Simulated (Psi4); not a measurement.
# BH3O (SMILES BO): CC2/pcSseg-1

Aim: the energy difference between two shapes of BH3O at CC2/pcSseg-1, from 2 runs. 

The calculation is run with Psi4 1.11.

4 further runs of the same task are left out: 4 set aside as unsound or not needed.

## Step 1: The molecule

The species is BH3O (5 atoms), meant as a singlet with charge 0. As SMILES, `BO`. The shape is that of a PBE0-D4/def2-TZVP optimisation.

Bond lengths: B1–O2 1.348 Å, B1–H3 1.196 Å, B1–H4 1.202 Å, O2–H5 0.961 Å. Angles: B1–O2–H5 113.5°, O2–B1–H3 116.8°, O2–B1–H4 120.7°, H3–B1–H4 122.5°.

## Step 2: The energy at CC2/pcSseg-1

Contents of input.inp:

```
memory 1.6 GB

molecule m {
  B     -0.42821194    -0.66669538     0.14116254
  O      0.78140175     1.51518241     0.65365627
  H     -1.55014234    -1.63555796     1.84777420
  H     -0.36018180    -1.56639398    -1.94282743
  H      1.65162063     2.21438107    -0.77800025
  units bohr
}

set {
  scf_type pk
  freeze_core true
}

e, wfn = energy('cc2/pcSseg-1', return_wfn=True)
print_variables()
```

Started as:

```bash
$ psi4 -n 1 input.inp input.out
```

input.out:

```text
[...]
  Running in c1 symmetry.
[...]
  Nuclear repulsion =   30.404687933932063
[...]
  Multiplicity = 1
[...]
  Nalpha       = 8
  Nbeta        = 8
[...]
    Number of basis functions: 49
[...]
   @RHF iter   1:  -101.25115834442634   -8.02418e-01   8.05209e-03 ADIIS/DIIS
[...]
   @RHF iter  11:  -101.31270926352965   -4.83169e-13   2.47800e-09 DIIS
[...]
    Orbital Energies [Eh]
    ---------------------
    Doubly Occupied:
       1A    -20.576751     2A     -7.620560     3A     -1.380331
       4A     -0.774109     5A     -0.652147     6A     -0.578316
       7A     -0.545879     8A     -0.463912
[...]
  @RHF Final Energy:  -101.31270926352965
   => Energetics <=
    Nuclear Repulsion Energy =             30.4046879339320633
    One-Electron Energy =                -198.2507834340622708
    Two-Electron Energy =                  66.5333862366005633
    Total Energy =                       -101.3127092635296549
[...]
 Multipole Moments:
 ------------------------------------------------------------------------------------
     Multipole            Electronic (a.u.)      Nuclear  (a.u.)        Total (a.u.)
 ------------------------------------------------------------------------------------
 L = 1.  Multiply by 2.5417464519 to convert [e a0] to [Debye]
 Dipole X            :          0.4075004           -0.1573340            0.2501665
 Dipole Y            :          0.7826285           -0.6718001            0.1108284
 Dipole Z            :          0.2697351           -0.8681921           -0.5984570
 Magnitude           :                                                    0.6580403
[...]
      * MP2 total energy                      = -101.601974608210156
[...]
```

It took 5.7 s on 1 thread of Intel Xeon Platinum 8259CL at 2.50GHz (Skylake/Cascade Lake), shared host; peak memory 0.22 GiB.

## Step 3: The distorted shape at the same level

Contents of calc.py:

```python
import psi4

psi4.set_memory('1600 MB')
psi4.set_num_threads(1)
psi4.set_output_file('output.dat', False)

mol = psi4.geometry("""
B     -0.36359464    -0.71747043     0.00725088
O      0.80502333     1.25196812     0.64413583
H     -1.47980862    -1.47713277     1.92339915
H     -0.41725153    -1.79122037    -2.18140346
H      1.68523697     2.24072574    -0.59695881
units bohr
""")

psi4.set_options({
    'scf_type': 'pk',
    'freeze_core': True,
})

energy_value, wavefunction = psi4.energy('cc2/pcSseg-1', molecule=mol, return_wfn=True)
print('E =', round(energy_value, 9))
for k, v in sorted(psi4.core.scalar_variables().items()):
    print(f'{k:45s} {v:18.10f}')
```

Started as:

```bash
$ python calc.py
```

output.dat:

```text
[...]
  Running in c1 symmetry.
[...]
  Nuclear repulsion =   31.378835308011411
[...]
  Multiplicity = 1
[...]
  Nalpha       = 8
  Nbeta        = 8
[...]
    Number of basis functions: 49
[...]
   @RHF iter   1:  -101.23099167863546   -7.03077e-01   8.39130e-03 ADIIS/DIIS
[...]
   @RHF iter  11:  -101.29612704709294   -3.12639e-13   2.90252e-09 DIIS
[...]
    Orbital Energies [Eh]
    ---------------------
    Doubly Occupied:
       1A    -20.585306     2A     -7.619044     3A     -1.414223
       4A     -0.813960     5A     -0.648312     6A     -0.574091
       7A     -0.571160     8A     -0.436099
[...]
  @RHF Final Energy:  -101.29612704709294
   => Energetics <=
    Nuclear Repulsion Energy =             31.3788353080114106
    One-Electron Energy =                -200.0255351248939917
    Two-Electron Energy =                  67.3505727697896361
    Total Energy =                       -101.2961270470929378
[...]
 Multipole Moments:
 ------------------------------------------------------------------------------------
     Multipole            Electronic (a.u.)      Nuclear  (a.u.)        Total (a.u.)
 ------------------------------------------------------------------------------------
 L = 1.  Multiply by 2.5417464519 to convert [e a0] to [Debye]
 Dipole X            :          0.5935968           -0.2039496            0.3896473
 Dipole Y            :          0.9289998           -0.5087676            0.4202321
 Dipole Z            :          0.1600306           -0.7388435           -0.5788128
 Magnitude           :                                                    0.8145209
[...]
      * MP2 total energy                      = -101.584012600060717
[...]
```

On the terminal:

```text
E = -101.5875312
CC D1 DIAGNOSTIC                                    0.0436261345
CC D2 DIAGNOSTIC                                    0.1216750047
CC NEW D1 DIAGNOSTIC                                0.0436261345
CC T1 DIAGNOSTIC                                    0.0145516457
CC2 CORRELATION ENERGY                             -0.2914041533
CC2 TOTAL ENERGY                                 -101.5875312004
CURRENT CORRELATION ENERGY                         -0.2914041533
CURRENT ENERGY                                   -101.5875312004
CURRENT REFERENCE ENERGY                         -101.2961270471
DD SOLVATION ENERGY                                 0.0000000000
HF KINETIC ENERGY                                 101.4744588221
HF POTENTIAL ENERGY                              -202.7705858692
HF TOTAL ENERGY                                  -101.2961270471
HF VIRIAL RATIO                                     1.9982425945
MP2 CORRELATION ENERGY                             -0.2878855530
MP2 DOUBLES ENERGY                                 -0.2878855530
MP2 OPPOSITE-SPIN CORRELATION ENERGY               -0.2204282802
MP2 SAME-SPIN CORRELATION ENERGY                   -0.0674572728
MP2 SINGLES ENERGY                                 -0.0000000000
MP2 TOTAL ENERGY                                 -101.5840126001
NUCLEAR REPULSION ENERGY                           31.3788353080
ONE-ELECTRON ENERGY                              -200.0255351249
PCM POLARIZATION ENERGY                             0.0000000000
PE ENERGY                                           0.0000000000
SCF ITERATION ENERGY                             -101.2961270471
SCF ITERATIONS                                     11.0000000000
SCF TOTAL ENERGY                                 -101.2961270471
TWO-ELECTRON ENERGY                                67.3505727698
```

It took 6 s on 1 thread of Intel Xeon Platinum 8259CL at 2.50GHz (Skylake/Cascade Lake), shared host; peak memory 0.22 GiB.

## Step 4: Results

At CC2/pcSseg-1, 2 core orbitals frozen:

```
                                                    quantity          value
              first shape: ground-state or mean-field energy  -101.60595 Eh
            first shape: HOMO energy (Hartree–Fock orbitals)      -12.62 eV
            first shape: LUMO energy (Hartree–Fock orbitals)        3.17 eV
          first shape: HOMO–LUMO gap (Hartree–Fock orbitals)       15.79 eV
    first shape: correlation energy (2 core orbitals frozen)     -293.2 mEh
                                  first shape: T1 diagnostic          0.017
          distorted shape: ground-state or mean-field energy  -101.58753 Eh
        distorted shape: HOMO energy (Hartree–Fock orbitals)      -11.87 eV
        distorted shape: LUMO energy (Hartree–Fock orbitals)        3.49 eV
      distorted shape: HOMO–LUMO gap (Hartree–Fock orbitals)       15.35 eV
distorted shape: correlation energy (2 core orbitals frozen)     -291.4 mEh
                              distorted shape: T1 diagnostic          0.015
                      energy change with the atoms displaced       0.501 eV
```

In words: With the atoms displaced the energy rises by 0.50 eV (48.3 kJ/mol). The first shape isn't relaxed at this level, so the change isn't measured from a minimum.
